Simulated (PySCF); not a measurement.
Gas-phase reaction: 4 SiHF + O2 + 2 HOF ⇌ 2 SiF3OH + 2 H2SiO

Method: PySCF energies (xtb for GFN2) plus ideal-gas RRHO corrections (1 bar). † marks an energy on the PBE0/def2-TZVP geometry and frequencies; other levels use their own. MP2 and CCSD(T) freeze the core. 6-31G* has spherical d functions here. Open shells (unrestricted): O2 (multiplicity 3); the rest are closed-shell singlets. GFN2 has no spin-polarisation term. B3LYP is the form with VWN-RPA correlation. SiHF, SiF3OH, H2SiO: computed as isolated molecules; such fragments, hydroxides, amides, oligomers or adducts are transient or little studied in the gas. MP2 isn't extrapolated to the basis-set limit; its ΔH°(298 K) is -2427.6 kJ in def2-SVP and -2623.7 kJ in def2-TZVPP. CCSD(T) isn't extrapolated to the basis-set limit; its ΔH°(298 K) is -2258.2 kJ in def2-SVP and -2459.1 kJ in def2-TZVPP. The harmonic model lacks anharmonicity and excited electronic states, which grow with temperature; levels with a mode under 35 cm⁻¹ are left out. Internal rotation in SiF3OH is treated as a harmonic vibration of one conformer, which makes the entropy rough. Warning, large T1 diagnostic: H2SiO (CCSD(T)/def2-SVP†).

```
level              ΔE electronic, kJ  ΔH°(298 K), kJ  ΔS°(298 K), J/K  ΔG°(1000 K), kJ
-----------------  -----------------  --------------  ---------------  ---------------
B3LYP/6-31G*                   -2301           -2266             -504            -1772
CCSD(T)/def2-SVP†              -2293           -2258             -511            -1759
GFN2-xTB                       -2722           -2685             -491            -2205
HF/def2-TZVP†                  -2478           -2443             -511            -1944
MP2/def2-TZVPP†                -2658           -2624             -511            -2124
PBE/def2-SVP                   -2223           -2189             -503            -1698
PBE/def2-TZVP†                 -2339           -2305             -511            -1806
PBE0/def2-TZVP                 -2437           -2402             -511            -1903
```
ΔH° is lowest at GFN2-xTB and highest at PBE/def2-SVP. No reference value is set beside these.
